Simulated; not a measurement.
## A barrier at the coupled-cluster level

Start structure (CH₇NSi, singlet), relaxed at PBE0-D4/def2-TZVP:

Si1  (0.538, 0.396, 0.065)
H2  (1.955, 0.044, -0.226)
N3  (-0.207, 0.686, -1.462)
H4  (0.303, 1.194, -2.167)
H5  (0.561, 1.578, 0.983)
C6  (-0.351, -0.990, 0.939)
H7  (-1.187, 0.919, -1.503)
H8  (0.111, -1.193, 1.908)
H9  (-1.397, -0.729, 1.120)
H10  (-0.326, -1.905, 0.344)
(Å)

The step: CH₇NSi ([CH3][SiH2][NH2]) → CH₅NSi ([CH3][SiH][NH]) + H₂; bonds formed: H2–H4; bonds broken: Si1–H2, N3–H4. Program: an electronic-structure code. Basis: def2-TZVPP and def2-QZVPP. Cores are frozen in the correlated methods. Extrapolation: Hartree–Fock as exp(−7.88 √X), correlation as X^−2.97. Energies below are by CCSD(T) at an estimated basis limit (MP2 extrapolated from triple and quadruple zeta, plus CCSD(T) − MP2 in triple zeta).

(1) What are the electronic barrier and the energy of the step, from the start structure to the end structure? (To be estimated.)

The T1 diagnostic stays at or below 0.017.

Results:

(1) The calculation gives: Barrier 3.490 eV; step energy 2.339 eV (uphill); reverse barrier, their difference, 1.151 eV. Barrier and step energy count from the start structure, the reverse barrier from the end structure.

The saddle point: One imaginary mode of 1324i cm⁻¹.
```
  pair  start (Å)  saddle (Å)  end (Å)
 H2–H4       2.80        0.94     0.75
Si1–H2       1.49        1.79     4.17
 N3–H4       1.01        1.62     2.59
```

Zero-point energy (harmonic, PBE0-D4): ZPE is 2.160 eV at the start and 1.965 eV at the saddle, so the barrier goes from 3.490 to 3.295 eV.

First-order rate constant out of the start structure at 298 K by transition-state theory, with harmonic vibrational free energies alone and no tunnelling: ΔA‡ = 3.301 eV, so k = (kB T/h) exp(−ΔA‡/kB T) ≈ 10^-43 s⁻¹ (an order of magnitude at best: rotation, the number of equivalent paths and anharmonicity are left out).

Labels in which every atom is bracketed show which atoms are joined, not bond orders.

For scale, one of the runs: CCSD(T)/def2-TZVPP, 202 basis functions, launched by `dft run in.yaml --threads 2 --pin off --events-out ev --progress --plain --max-ram 4352MiB`. Hardware: 2 CPU threads of an Arm Neoverse N1, shared host. Wall time 83 s; peak host memory 2.5 GiB.
